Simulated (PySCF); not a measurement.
# MgO (magnesium oxide): QCISD(T)/STO-3G

Aim: the energy change on altering one bond length of MgO (magnesium oxide) at QCISD(T)/STO-3G, from 2 runs. Input form: a Python script.

The calculation is run with PySCF 2.14.0.

**1. The structure to begin with**

MgO has 2 atoms, charge 0, and is taken as a singlet. SMILES: `[O]=[Mg]`. Geometry: a GFN2-xTB relaxation, a rough one for these elements and not checked as a minimum.

Bond lengths: O1–Mg2 1.642 Å.

**2. The energy at QCISD(T)/STO-3G**

input.xyz

```xyz
2

O      0.000000     0.000000     0.000000
Mg     0.000000     0.000000     1.641970
```

run.py

```python
from pyscf import gto, scf, cc

mol = gto.M(
    atom='input.xyz',
    verbose=3,
    spin=0,
    basis='sto-3g',
    charge=0,
    max_memory=1860,
)

calc0 = scf.RHF(mol)
calc0.conv_tol = 1e-10
calc0.kernel()
if not calc0.converged:
    calc0 = calc0.newton().run(calc0.mo_coeff, calc0.mo_occ)

mycc = cc.QCISD(calc0, frozen=2)
mycc.kernel()
e_t = mycc.qcisd_t()
e_final = mycc.e_tot + e_t
print(f'total energy: {e_final:.8f} hartree')
```

On the command line:

```console
$ OMP_NUM_THREADS=1 python run.py
```

What it wrote:

```text
converged SCF energy = -270.769324227381
E(QCISD) = -270.9063180695402  E_corr = -0.1369938421597358
QCISD(T) correction = -0.00474889959028399
total energy: -270.91106697 hartree
```

Wall time 0.91 s (1 thread of Intel Xeon Platinum 8259CL at 2.50GHz (Skylake/Cascade Lake), shared host); peak memory 0.1 GiB.

**3. The distorted shape, same level**

job.py

```python
from pyscf import gto, scf, cc

system = gto.M(
    atom=[
    ('O', (0.000000, 0.000000, -0.821030)),
    ('Mg', (0.000000, 0.000000, 1.641970)),
],
    max_memory=1860,
    basis='sto-3g',
    verbose=3,
    spin=0,
)

mf = scf.RHF(system)
mf.conv_tol = 1e-10
mf.kernel()
if not mf.converged:
    mf = mf.newton().run(mf.mo_coeff, mf.mo_occ)

mycc = cc.QCISD(mf, frozen=2)
mycc.kernel()
e_t = mycc.qcisd_t()
e_final = mycc.e_tot + e_t
print('E = %.10f Eh' % e_final)
```

On the command line:

```console
$ OMP_NUM_THREADS=1 python job.py
```

What it wrote:

```text
converged SCF energy = -270.706706905509
E(QCISD) = -270.7926740789594  E_corr = -0.08596717345042283
QCISD(T) correction = -0.00161513204498479
E = -270.7942892110 Eh
```

Run time: 0.95 s. Hardware: 1 thread of Intel Xeon Platinum 8259CL at 2.50GHz (Skylake/Cascade Lake), shared host; peak memory 0.1 GiB.

**4. What came out**

Level: QCISD(T)/STO-3G, 2 core orbitals frozen.

```
                                                          quantity          value
                                         first shape: total energy  -270.91107 Eh
                 first shape: dipole moment (Hartree–Fock density)         5.22 D
                  first shape: HOMO energy (Hartree–Fock orbitals)       -3.12 eV
                  first shape: LUMO energy (Hartree–Fock orbitals)        8.16 eV
                first shape: HOMO–LUMO gap (Hartree–Fock orbitals)       11.28 eV
          first shape: correlation energy (2 core orbitals frozen)     -141.7 mEh
                                       first shape: (T) correction      -4.75 mEh
                                        first shape: T1 diagnostic          0.040
                                     distorted shape: total energy  -270.79429 Eh
             distorted shape: dipole moment (Hartree–Fock density)         3.11 D
              distorted shape: HOMO energy (Hartree–Fock orbitals)       -2.38 eV
              distorted shape: LUMO energy (Hartree–Fock orbitals)        7.84 eV
            distorted shape: HOMO–LUMO gap (Hartree–Fock orbitals)       10.21 eV
      distorted shape: correlation energy (2 core orbitals frozen)      -87.6 mEh
                                   distorted shape: (T) correction      -1.62 mEh
                                    distorted shape: T1 diagnostic          0.015
energy change with the O1–Mg2 bond stretched from 1.642 to 2.463 Å       3.178 eV
```

What this shows: With the O1–Mg2 bond stretched from 1.642 to 2.463 Å the energy rises by 3.18 eV (307 kJ/mol). The first shape isn't relaxed at this level, so the change isn't measured from a minimum. A restricted reference can't describe the breaking bond well at this length. The T1 diagnostic (first shape) of 0.040 is above the customary mark of 0.02, so a single reference may not serve. The triples (first shape) make up 3.4 % of the correlation energy. The triples (distorted shape) make up 1.8 % of the correlation energy.
